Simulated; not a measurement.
Molecular dynamics of H₂OSi

The input (input.yaml):

```yaml
crystal:
  periodic: [false, false, false]
  atoms:
    - { symbol: O, position_ang: [0.067666, -0.769579, 0.220215] }
    - { symbol: Si, position_ang: [0.232618, 0.869298, -0.064697] }
    - { symbol: H, position_ang: [0.75022, -1.15335, 0.834821] }
    - { symbol: H, position_ang: [-0.995885, 0.983847, -0.988013] }
magnetization:
  spin_polarized: true
basis:
  gaussian: { orbitals: def2-SVP }
hamiltonian:
  xc: pbe0
  dispersion: d4
md:
  timestep: 2.5
  n_steps: 120
  ensemble: nvt_langevin
  temperature: 1000.0
  initial_velocities: maxwell_boltzmann
  seed: 633898
  friction: 0.005
```

Run as:

```bash
$ dft run input.yaml --threads 1 --pin off --max-ram 2048MiB --backend cpu --events-out ev --progress --plain --runs-dir out
```

It goes on from the last frame of an earlier run, with new velocities.

Output, in part (step lines, the closing report, with atoms numbered from 0):

```
md step     0: t =     0.00 fs  T =   750.0 K  F+E_penalty+E_count = -9946.87515037 eV  E_kin = 0.387780 eV  (34 SCF iters)
[... lines left out ...]
Total energy: -9942.65230649 eV, -365.3857328917 hartree
Atom 0 at     1.510056     0.692362    -0.230237 Å, force     2.371953     1.980344    -0.020181 eV/Å
Atom 1 at     0.380278    -0.272132    -0.231785 Å, force    -3.730745    -1.528889     0.861802 eV/Å
Atom 2 at     3.410707   -11.948938     2.251390 Å, force    -0.000008    -0.000005    -0.000003 eV/Å
Atom 3 at    -1.142616     0.196673     0.691998 Å, force     1.358800    -0.451450    -0.841618 eV/Å
Dipole moment:    -0.417640    -0.380610    -0.013145 e Å
```

The steps, from the saved trajectory:

| time (fs) | T (K) | potential energy less start (eV) |
| --- | --- | --- |
| 0.0 | 750 | 0.000 |
| 10.0 | 528 | 0.097 |
| 20.0 | 984 | 1.126 |
| 30.0 | 683 | 4.018 |
| 40.0 | 670 | 4.004 |
| 50.0 | 846 | 3.903 |
| 60.0 | 813 | 3.876 |
| 70.0 | 941 | 3.889 |
| 80.0 | 996 | 3.878 |
| 90.0 | 746 | 3.958 |
| 100.0 | 948 | 3.993 |
| 110.0 | 1411 | 3.806 |
| 120.0 | 1394 | 3.883 |
| 130.0 | 1593 | 4.008 |
| 140.0 | 1579 | 3.882 |
| 150.0 | 1234 | 4.019 |
| 160.0 | 1459 | 3.885 |
| 170.0 | 1449 | 3.905 |
| 180.0 | 1511 | 4.113 |
| 190.0 | 1504 | 4.052 |
| 200.0 | 1553 | 3.928 |
| 210.0 | 1452 | 4.126 |
| 220.0 | 1264 | 4.190 |
| 230.0 | 1455 | 3.896 |
| 240.0 | 1091 | 4.188 |
| 250.0 | 1050 | 4.144 |
| 260.0 | 1186 | 4.104 |
| 270.0 | 960 | 4.159 |
| 280.0 | 787 | 4.497 |
| 290.0 | 1275 | 4.335 |
| 300.0 | 925 | 4.223 |

The run went to its last step. The mean temperature of the second half is 32 % above the set value. A step of 2.5 fs is long for free X–H stretches (periods near 10 fs) and can bias their spread and the temperature. A run of 0.3 ps of so small a system gives no equilibrium averages.

Parted: O1–H3 1.00 → 13.02 Å, Si2–H4 1.54 → 1.84 Å. It ends as H + H + OSi. Pairs count as bonded within 1.25 times the sum of covalent radii (0.12 Å more for H–H).

Last frame:

```xyz
4
Properties=species:S:1:pos:R:3
O 1.510 0.692 -0.230
Si 0.380 -0.272 -0.232
H 3.411 -11.949 2.251
H -1.143 0.197 0.692
```

The run took 76 s on 1 CPU thread of a shared host.
